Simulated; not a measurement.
A calculation on chalcopyrite AgAlSe2 returned lattice constant a 5.826 Å, lattice parameter c 10.977 Å, cohesive energy 4.25 eV/atom, formation enthalpy -0.573 eV/atom.

Task: Which level of theory produced these numbers?
A. LDA
B. HSE06
C. r²SCAN
D. PBE

Result: A, LDA

The others give: PBE 6.029 Å, 11.122 Å, 3.42 eV/atom, -0.619 eV/atom; r²SCAN 6.003 Å, 10.929 Å, 3.62 eV/atom, -0.740 eV/atom; HSE06 6.009 Å, 10.993 Å, 3.42 eV/atom, -0.771 eV/atom.

Unless a cell is named, each level is at its own relaxed cell (HSE06 24.81, LDA 23.29, PBE 25.27, r²SCAN 24.61 Å³/atom).

Caveats: an element that serves as reference has a cell well above its measured volume (PBE, r²SCAN). The program's density-functional and Hartree–Fock values are scalar-relativistic unless marked +SOC, with PAW data made under PBE.
